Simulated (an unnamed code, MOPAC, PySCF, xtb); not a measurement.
Noncovalent pair: HF (SMILES F) (first 2 atoms) with CH4 (SMILES C); geometry from B3LYP-D3(BJ)/def2-TZVP, rigid monomers moved along the line of their centres of mass till H2···C3 is 3.21 Å.
(charge 0, multiplicity 1):
```xyz
7

F     -0.309    -0.024    -0.317
H     -0.249    -0.011     0.608
C      0.035    -0.035     3.805
H     -0.168     0.982     3.465
H      0.113    -0.028     4.891
H     -0.780    -0.700     3.518
H      0.978    -0.391     3.389
```

```json
[
 {"level": "PM3", "interaction energy (kcal/mol)": "-0.46", "minus CCSD(T)/CBS(aug-cc-pVDZ, aug-cc-pVTZ)": "0.24", "cost": "-"},
 {"level": "PM6", "interaction energy (kcal/mol)": "-0.33", "minus CCSD(T)/CBS(aug-cc-pVDZ, aug-cc-pVTZ)": "0.37", "cost": "-"},
 {"level": "GFN2-xTB", "interaction energy (kcal/mol)": "-0.88", "minus CCSD(T)/CBS(aug-cc-pVDZ, aug-cc-pVTZ)": "-0.18", "cost": "-"},
 {"level": "HF/aug-cc-pVDZ", "interaction energy (kcal/mol)": "-0.39", "minus CCSD(T)/CBS(aug-cc-pVDZ, aug-cc-pVTZ)": "0.31", "cost": "-"},
 {"level": "r2SCAN-D3(BJ)/def2-TZVPPD", "interaction energy (kcal/mol)": "-0.77", "minus CCSD(T)/CBS(aug-cc-pVDZ, aug-cc-pVTZ)": "-0.07", "cost": "×2"},
 {"level": "B3LYP/def2-TZVPPD", "interaction energy (kcal/mol)": "-0.39", "minus CCSD(T)/CBS(aug-cc-pVDZ, aug-cc-pVTZ)": "0.31", "cost": "×1"},
 {"level": "PBE0/def2-TZVPPD", "interaction energy (kcal/mol)": "-0.61", "minus CCSD(T)/CBS(aug-cc-pVDZ, aug-cc-pVTZ)": "0.09", "cost": "×1"},
 {"level": "PBE0-D3(BJ)/def2-TZVPPD", "interaction energy (kcal/mol)": "-0.83", "minus CCSD(T)/CBS(aug-cc-pVDZ, aug-cc-pVTZ)": "-0.13", "cost": "×1"},
 {"level": "MP2/6-31G* (no counterpoise)", "interaction energy (kcal/mol)": "-0.63", "minus CCSD(T)/CBS(aug-cc-pVDZ, aug-cc-pVTZ)": "0.07", "cost": "-"},
 {"level": "MP2/CBS(aug-cc-pVDZ, aug-cc-pVTZ)", "interaction energy (kcal/mol)": "-0.68", "minus CCSD(T)/CBS(aug-cc-pVDZ, aug-cc-pVTZ)": "0.02", "cost": "-"},
 {"level": "CCSD/aug-cc-pVTZ", "interaction energy (kcal/mol)": "-0.63", "minus CCSD(T)/CBS(aug-cc-pVDZ, aug-cc-pVTZ)": "0.07", "cost": "-"},
 {"level": "CCSD(T)/aug-cc-pVDZ", "interaction energy (kcal/mol)": "-0.60", "minus CCSD(T)/CBS(aug-cc-pVDZ, aug-cc-pVTZ)": "0.10", "cost": "×4"},
 {"level": "CCSD(T)/aug-cc-pVTZ", "interaction energy (kcal/mol)": "-0.68", "minus CCSD(T)/CBS(aug-cc-pVDZ, aug-cc-pVTZ)": "0.03", "cost": "×40*"},
 {"level": "CCSD(T)/CBS(aug-cc-pVDZ, aug-cc-pVTZ)", "interaction energy (kcal/mol)": "-0.70", "minus CCSD(T)/CBS(aug-cc-pVDZ, aug-cc-pVTZ)": "0.00", "cost": "×50*"}
]
```

 The comparison column counts from a level with limits of its own.

The rows run from -0.88 (GFN2-xTB) to -0.33 kcal/mol (PM6). From aug-cc-pVDZ to aug-cc-pVTZ CCSD(T) changes by -0.07. The dispersion term adds -0.22 in PBE0-D3(BJ).

Monomers are frozen at their geometry in the pair; levels with a basis set take the counterpoise correction. Rows marked so take none.

Cores are frozen in the correlated methods. CBS(a, b) extrapolates the correlation energy as X⁻³ and adds the Hartree–Fock energy of set b. Rows in 6-31G* carry no dispersion term and start afresh at each structure (6-31G* with six Cartesian d functions). MP2/6-31G* freezes PySCF's default core. The state that PM3, PM6 reach isn't checked.

Programs: unnamed code; MOPAC for PM3, PM6 (differences of heats of formation); PySCF for 6-31G* rows, the dispersion terms; xtb for the GFN methods. Values without a source in brackets are computed.

Costs are rough ratios of core time to PBE/def2-TZVPPD (about 4 s over the structures, on one shared machine); a dash marks a level with no comparable run of its own. A star marks coupled-cluster runs past 200 virtual orbitals, where the program's memory plan changes under this machine's limit, so their costs aren't comparable with smaller runs.
